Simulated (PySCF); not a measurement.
Structure problem from calculated spectra and properties.

Formula: C3H3NS.

* Rotational structure: rotational constants A, B, C: 20.897, 1.690, 1.640 GHz [PBE0-D3(BJ)/def2-SVP]
* UV, first state: lowest singlet excitation: 2.39 eV (518 nm, f = 0.000) [TDDFT CAM-B3LYP/def2-SVPD]
* NMR, other nuclei: isotropic shieldings of nuclei other than C and H, by class: -50 (1 N), -664 (1 S) ppm [GIAO PBE/pcSseg-2]
* Triplet: lowest triplet excitation (Tamm–Dancoff): 1.88 eV [TDA CAM-B3LYP/def2-SVPD]
* UV, strongest line: among the 10 lowest singlet transitions: S2 at 6.05 eV (205 nm, f = 0.219) [TDDFT CAM-B3LYP/def2-SVPD]
* 1H NMR: chemical shifts (computed TMS as zero) by class: 11.26 (1 H), 3.94 (2 H) ppm [GIAO PBE/pcSseg-2]
* Polarisability: 60.5 au [CAM-B3LYP/def2-SVPD]
* Valence photoelectron: vertical ionisation energy: 9.62 eV [ΔSCF CAM-B3LYP/def2-SVPD]
* Dipole: 2.78 D [CAM-B3LYP/def2-SVPD]
* 13C NMR: chemical shifts (computed TMS as zero) by class: 252.9 (1 C), 117.6 (1 C), 45.1 (1 C) ppm [GIAO PBE/pcSseg-2]

Electronic properties: PySCF, gas phase, density fitting. Levels stand in brackets. Geometry: PBE0-D3(BJ)/def2-SVP, one conformer, isolated molecule. NMR values are class means; diastereotopic atoms form classes of their own.

Question: Propose a structure and show how it fits.

Answer: Numbering: `[N:1]#[C:2][CH2:3][CH:4]=[S:5]`. Its formula, C3H3NS, gives 3 degrees of unsaturation: 0 rings and 3 π bonds in the structure found. 3 carbons fall into 3 classes; from least to most shielded: thiocarbonyl carbon [C4] (252.9 ppm), nitrile carbon [C2] (117.6 ppm), sp3 carbon next to a nitrile [C3] (45.1 ppm). Hydrogen classes from least to most shielded: 1 H on a thiocarbonyl carbon, C4 (11.26 ppm), 2 H on an sp3 carbon next to a nitrile, C3 (3.94 ppm). The other shieldings belong to: -50 ppm, nitrile nitrogen [N1]; -664 ppm, thiocarbonyl sulfur [S5]. S1 is mainly HOMO→LUMO (weight 0.99); the largest Löwdin shares of the orbital it empties are 0.75 on the thiocarbonyl sulfur, 0.15 on the thiocarbonyl carbon and 0.04 on the sp3 carbon next to a nitrile, of the orbital it fills 0.45 on the thiocarbonyl sulfur, 0.41 on the thiocarbonyl carbon and 0.06 on the sp3 carbon next to a nitrile. The optimised geometry has point group C1 and is an asymmetric top. Structure: `N#CCC=S`. Computed isomers that give other values at the same levels: `C=CSC#N` (lowest singlet excitation: 4.93 eV (252 nm, f = 0.000)); `CC(=S)C#N` (13C chemical shifts (computed TMS as zero) by class: 233.0 (1 C), 123.5 (1 C), 49.0 (1 C) ppm); `c1cscn1` (rotational constant A: 8.565 GHz; this holds for the one conformer computed). The assignments are read from this structure; whether some other isomer fits the data as well wasn't checked.

The values belong to the conformer `[N:1]#[C:2][CH2:3][CH:4]=[S:5]`: C2–C3–C4–S5 -135°.

Wall-clock times with 8 atoms in the input: PBE0-D3(BJ)/def2-SVP geometry optimisation (2 runs), 13 to 25 s each; TDDFT CAM-B3LYP/def2-SVPD (2 runs), 19 to 30 s each; PBE/pcSseg-2 NMR shielding (2 runs), 25 to 26 s each. They ran on one thread of Arm Neoverse V1 (where recorded). Each time covers all that its run computed. Some hosts were shared, so the times are rough.
